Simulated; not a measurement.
Born–Oppenheimer molecular dynamics of H4OSi (6 atoms, charge 0, multiplicity 1). It starts at the highest image of a converged band. Of that band: Neighbouring images differ by up to 2.4 eV, so the band resolves the path poorly. A vibrational analysis at the climbing image gives one clearly imaginary mode, 1749i cm⁻¹: a first-order saddle point.

Level of theory: RKS BHLYP/6-31G*.

```
ensemble                      : NVE (velocity Verlet)
time step                     : 0.5 fs
steps asked                   : 200
starting velocities drawn for : 100 K
seed                          : 3739
```

Frames 2.5 fs apart, positions in Å, forces in eV/Å.

Velocities at 65 fs (Å/ps):

```
Si 1.57 -0.06 8.70
O -7.30 0.53 -10.24
H 26.93 4.16 -34.15
H -20.72 -15.30 -49.90
H 39.07 25.08 2.89
H 26.98 -20.65 1.11
```

```xyz
6
Properties=species:S:1:pos:R:3:forces:R:3 time_fs=65 energy_less_start_eV=-0.629 T=1321
Si 0.128 0.052 -0.237 7.99 -0.38 2.78
O 0.627 0.168 1.468 -2.91 -0.26 -0.67
H 1.073 -0.632 1.817 -0.55 0.84 -0.92
H 1.916 -0.163 -0.228 -2.59 -0.27 -1.66
H -0.039 1.072 -1.185 -0.35 2.66 0.29
H -0.565 -0.750 -1.136 -1.60 -2.58 0.17
6
Properties=species:S:1:pos:R:3:forces:R:3 time_fs=67.5 energy_less_start_eV=-1.810 T=3595
Si 0.141 0.052 -0.213 6.34 0.15 -0.59
O 0.604 0.168 1.442 -2.70 0.02 -0.44
H 1.125 -0.597 1.707 -0.12 0.33 -0.36
H 1.789 -0.209 -0.396 -2.13 -0.25 -0.98
H 0.047 1.198 -1.159 -0.53 0.69 1.29
H -0.541 -0.868 -1.122 -0.87 -0.95 1.07
6
Properties=species:S:1:pos:R:3:forces:R:3 time_fs=70 energy_less_start_eV=-2.611 T=5142
Si 0.166 0.052 -0.190 2.33 0.49 -3.36
O 0.570 0.169 1.414 -2.03 0.28 0.12
H 1.172 -0.543 1.576 0.52 -0.30 0.37
H 1.543 -0.271 -0.623 0.16 -0.43 -0.44
H 0.101 1.367 -1.061 -0.77 -0.96 1.59
H -0.570 -1.042 -1.046 -0.21 0.91 1.72
6
Properties=species:S:1:pos:R:3:forces:R:3 time_fs=72.5 energy_less_start_eV=-2.588 T=5104
Si 0.196 0.053 -0.175 -1.80 0.91 -4.22
O 0.530 0.171 1.386 0.74 -1.15 1.46
H 1.239 -0.497 1.466 -0.50 0.70 0.80
H 1.310 -0.359 -0.883 2.50 -0.66 -0.68
H 0.111 1.485 -0.871 -0.81 -1.54 1.10
H -0.614 -1.166 -0.872 -0.13 1.74 1.54
6
Properties=species:S:1:pos:R:3:forces:R:3 time_fs=75 energy_less_start_eV=-2.605 T=5133
Si 0.223 0.056 -0.168 -1.96 -0.36 -6.06
O 0.492 0.168 1.364 2.50 -1.31 2.95
H 1.282 -0.416 1.404 -0.65 0.59 1.33
H 1.203 -0.479 -1.171 0.93 0.45 0.85
H 0.072 1.514 -0.618 -0.67 -1.15 0.04
H -0.666 -1.191 -0.607 -0.15 1.78 0.89
6
Properties=species:S:1:pos:R:3:forces:R:3 time_fs=77.5 energy_less_start_eV=-2.202 T=4357
Si 0.246 0.058 -0.174 -2.06 -1.72 -6.21
O 0.463 0.161 1.353 2.55 -0.50 3.92
H 1.294 -0.304 1.421 0.51 -0.28 1.68
H 1.155 -0.575 -1.412 -0.22 1.25 2.11
H -0.006 1.480 -0.364 -0.58 0.17 -1.21
H -0.727 -1.112 -0.291 -0.21 1.09 -0.29
6
Properties=species:S:1:pos:R:3:forces:R:3 time_fs=80 energy_less_start_eV=-1.703 T=3394
Si 0.265 0.056 -0.194 -2.52 -1.61 -4.43
O 0.444 0.151 1.357 4.04 -0.72 4.09
H 1.324 -0.202 1.535 -0.23 0.11 1.32
H 1.099 -0.599 -1.531 -0.52 1.36 2.42
H -0.119 1.451 -0.179 -0.37 0.71 -1.92
H -0.802 -0.970 0.006 -0.40 0.16 -1.49
6
Properties=species:S:1:pos:R:3:forces:R:3 time_fs=82.5 energy_less_start_eV=-1.611 T=3215
Si 0.278 0.051 -0.222 -3.87 -0.21 -1.11
O 0.440 0.139 1.376 5.36 -0.95 3.51
H 1.338 -0.093 1.724 -1.50 0.54 0.15
H 1.014 -0.544 -1.508 -0.18 0.90 1.81
H -0.252 1.458 -0.106 0.32 -0.08 -2.07
H -0.898 -0.816 0.217 -0.14 -0.21 -2.29
6
Properties=species:S:1:pos:R:3:forces:R:3 time_fs=85 energy_less_start_eV=-1.605 T=3198
Si 0.282 0.046 -0.252 -6.01 2.00 4.38
O 0.455 0.124 1.407 3.64 -0.63 1.51
H 1.275 0.045 1.924 -0.61 0.26 -0.51
H 0.925 -0.441 -1.389 1.49 -0.59 -1.12
H -0.364 1.461 -0.156 1.02 -0.67 -1.78
H -1.000 -0.672 0.294 0.47 -0.36 -2.49
6
Properties=species:S:1:pos:R:3:forces:R:3 time_fs=87.5 energy_less_start_eV=-1.583 T=3163
Si 0.274 0.045 -0.274 -6.66 3.18 7.83
O 0.484 0.106 1.444 1.35 -0.57 -0.77
H 1.176 0.199 2.098 0.38 0.15 -0.72
H 0.926 -0.371 -1.337 2.75 -1.56 -3.14
H -0.418 1.428 -0.310 1.31 -0.50 -1.19
H -1.076 -0.552 0.226 0.86 -0.70 -2.01
6
Properties=species:S:1:pos:R:3:forces:R:3 time_fs=90 energy_less_start_eV=-2.232 T=4408
Si 0.252 0.051 -0.280 -2.40 1.66 4.22
O 0.519 0.086 1.479 0.64 -0.41 -1.46
H 1.091 0.361 2.222 -0.11 -0.08 -1.80
H 1.069 -0.382 -1.437 0.30 -0.27 0.63
H -0.397 1.368 -0.535 1.10 0.34 -0.57
H -1.105 -0.474 0.039 0.46 -1.24 -1.02
6
Properties=species:S:1:pos:R:3:forces:R:3 time_fs=92.5 energy_less_start_eV=-2.205 T=4363
Si 0.226 0.060 -0.276 1.00 0.94 1.98
O 0.555 0.064 1.508 -0.28 -0.42 -2.62
H 1.003 0.519 2.245 -0.07 -0.06 -1.73
H 1.238 -0.413 -1.512 -1.19 0.28 2.41
H -0.309 1.327 -0.795 0.80 0.75 0.10
H -1.108 -0.470 -0.209 -0.26 -1.49 -0.14
```

Of the whole run (100 fs, mean temperature of the second half 3961 K): The conserved energy stayed within 1.4 meV per atom of its start (net change -0.48 meV per atom), so the integration is sound. The kinetic energy rose, since the run started high on the potential surface and went downhill. A run of 0.1 ps of so small a system gives no equilibrium averages. The orbitals stay closed-shell, which can raise the energy where a bond breaks towards radicals; this wasn't checked here.

Run time: 2.8 min on 1 thread of Arm Neoverse V2, on a shared host, peak memory 0.082 GiB.
